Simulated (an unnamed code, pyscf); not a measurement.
`[CH3][SiH3]` -> `[SiH2]` [singlet] + `[CH4]`, a 1,1-elimination on the singlet surface: C–Si, H–Si broken, C–H formed. PySCF, gas phase, ωB97X-D3(BJ)/def2-SVP geometries. Wave-function energies: unnamed code, frozen core, RHF or UHF references. In kcal/mol, from the reactant's lowest minimum found.

| level | barrier | reaction energy |
|---|---|---|
| PBE/def2-TZVP | 64.69 | +54.14 |
| M06-2X/def2-TZVP | 73.23 | +53.99 |
| CCSD(T)/cc-pV(D+d)Z | 73.59 | +49.63 |
| CCSDT(Q)/cc-pV(D+d)Z | (withheld) | (withheld) |
| CCSD(T)/cc-pV(T+d)Z | 73.50 | +52.65 |
| CCSD(T)/cc-pV(Q+d)Z | (withheld) | +54.38 |

Task: Fill in the missing entries.

Result: 
- CCSDT(Q)/cc-pV(D+d)Z, barrier: 73.13
- CCSDT(Q)/cc-pV(D+d)Z, reaction energy: +49.59
- CCSD(T)/cc-pV(Q+d)Z, barrier: 73.81

In cc-pV(D+d)Z, going from CCSD(T) to CCSDT(Q) shifts the barrier by -0.46 and the reaction energy by -0.04 kcal/mol. With HF in the quadruple-zeta basis and the correlation energy extrapolated as X⁻³ from X = 3, 4, CCSD(T) gives 73.94 and +55.32; adding the double-zeta shift gives ΔE‡ = 73.49 and ΔE = +55.28 kcal/mol, without core correlation, relativity or geometry relaxation at these levels. On the product side the descent ends in a complex, 4.29 kcal/mol under the separated species and 22.85 kcal/mol under the saddle at ωB97X-D3(BJ)/def2-TZVP. At ωB97X-D3(BJ) the barrier from the zero used here is 77.29 kcal/mol. This is the saddle that the search found; another between the same sides may lie lower.
